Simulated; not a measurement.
Input file for the program: R-wB97X-V/def2-TZVPPD on CH4O (SMILES CO). Files ending in .json are basis or fitting sets from the Basis Set Exchange.

Input:
```yaml
crystal:
  periodic: [false, false, false]
  atoms:
    - {symbol: C, position_ang: [-0.44998375, 0.17170259, 0.48867825]}
    - {symbol: O, position_ang: [0.79079455, 0.28184996, 1.17473437]}
    - {symbol: H, position_ang: [-1.25318139, 0.70804204, 1.00507366]}
    - {symbol: H, position_ang: [-0.70256932, -0.88704816, 0.46579180]}
    - {symbol: H, position_ang: [-0.38136734, 0.53591060, -0.54148981]}
    - {symbol: H, position_ang: [1.04205003, 1.21009986, 1.21463627]}
basis:
  gaussian:
    orbitals: def2-TZVPPD.json
hamiltonian:
  xc: {name: wB97X-V}
scf: {lower_state_search: off}
```

The log:

```
WARN dft: RAYON_NUM_THREADS=2 ignored (pool sized by the plan → 2); use --threads N
Functional definition: wB97X-V
these checks for a lower state are left out or cut short: stability, starts, cluster_reference, orbital_swaps, neighbouring_geometries, increment
integrals: 0.04 GiB planned
594 factors; their error is unknown
integrals: 0.08 GiB planned
203 factors; integrals over basis functions are off by at most 2.9e-5 eV
mean field: 0.57 GiB planned
mean field evaluation 1: about -3146.5639 eV, gradient 3.9e1 eV
mean field evaluation 2: about -3146.7896 eV, gradient 4.0e1 eV
mean field evaluation 4: about -3149.2952 eV, gradient 1.2e0 eV
mean field evaluation 8: about -3149.2905 eV, gradient 4.7e-1 eV
mean field evaluation 16: about -3149.2908 eV, gradient 7.1e-6 eV
mean field -3149.29077762 eV, -115.7343014116 hartree, gradient 7.1e-6 eV, S^2 0.000000; 0 other end points of the search recorded, 0 dependent functions left out
reference -3149.29077573 eV, -115.7343013419 hartree; 9, 9 occupied and 136, 136 virtual orbitals, 594 factors
Total energy: -3149.29077573 eV, -115.7343013419 hartree
Checks for a lower state left out: stability, starts, cluster_reference, orbital_swaps, neighbouring_geometries, increment
```

The run converged.

Cost: around 2.8 core-seconds (rough).
